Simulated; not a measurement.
Input (r2SCAN/def2-TZVPD):

Input:
```yaml
crystal:
  periodic: [false, false, false]
  atoms:
    - {symbol: Li, position_ang: [-0.00000000, -0.00000000, -0.39768250]}
    - {symbol: H, position_ang: [0.00000000, 0.00000000, 1.19304749]}
basis:
  gaussian:
    orbitals: def2-TZVPD
hamiltonian:
  xc: {name: r2SCAN}
total_charge: -1
magnetization: {spin_polarized: true, initial_magnetization: 1}
```

End of the output:

```
integrals: 0.01 GiB planned
216 factors; their error is unknown
mean field: 0.08 GiB planned
mean field evaluation 1: about -219.6526 eV, gradient 1.5e0 eV
mean field evaluation 2: about -219.6886 eV, gradient 4.1e-1 eV
mean field evaluation 4: about -219.6943 eV, gradient 9.0e-2 eV
mean field evaluation 8: about -219.6938 eV, gradient 2.9e-3 eV
mean field evaluation 16: about -218.8768 eV, gradient 4.9e-2 eV
mean field -219.69379182 eV, -8.0735979358 hartree, gradient 2.5e-5 eV, S^2 0.751440; 3 other end points of the search recorded, 0 dependent functions left out
reference -219.69384766 eV, -8.0735999878 hartree; 3, 2 occupied and 23, 24 virtual orbitals, 216 factors
Total energy: -219.69384766 eV, -8.0735999878 hartree
```
